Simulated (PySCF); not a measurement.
Gas-phase reaction: 4 Al(CH₃)₂Cl + 2 Cl₂ = 4 Al(CH₃)Cl₂ + C₄H₆ (cyclic) + 3 H₂

Method: PySCF energies plus ideal-gas RRHO corrections (1 bar). † marks an energy on the PBE0/def2-TZVP geometry and frequencies. MP2 freezes the core. All species are closed-shell singlets. Methyl groups turn as free rotors in Al(CH₃)₂Cl, Al(CH₃)Cl₂. Al(CH₃)₂Cl, Al(CH₃)Cl₂: computed as isolated molecules; such fragments, hydroxides, amides, oligomers or adducts are transient or little studied in the gas. MP2 isn't extrapolated to the basis-set limit; its ΔH°(298 K) is -639.7 kJ in def2-SVP and -586.1 kJ in def2-TZVPP. The harmonic model lacks anharmonicity and excited electronic states, which grow with temperature; levels with a mode under 35 cm⁻¹ are left out.

| level | ΔE electronic, kJ | ΔH°(298 K), kJ | ΔS°(298 K), J/K | ΔG°(2000 K), kJ |
|---|---|---|---|---|
| MP2/def2-SVP† | -600 | -640 | 162 | -1002 |
| MP2/def2-TZVPP† | -547 | -586 | 162 | -948 |
| r2SCAN/def2-TZVP† | -502 | -541 | 162 | -904 |
| ωB97M-V/def2-TZVP† | -490 | -529 | 162 | -891 |
| ωB97X-V/def2-TZVP† | -492 | -531 | 162 | -893 |
ΔH° is lowest at MP2/def2-SVP† and highest at ωB97M-V/def2-TZVP†. No reference value is set beside these.
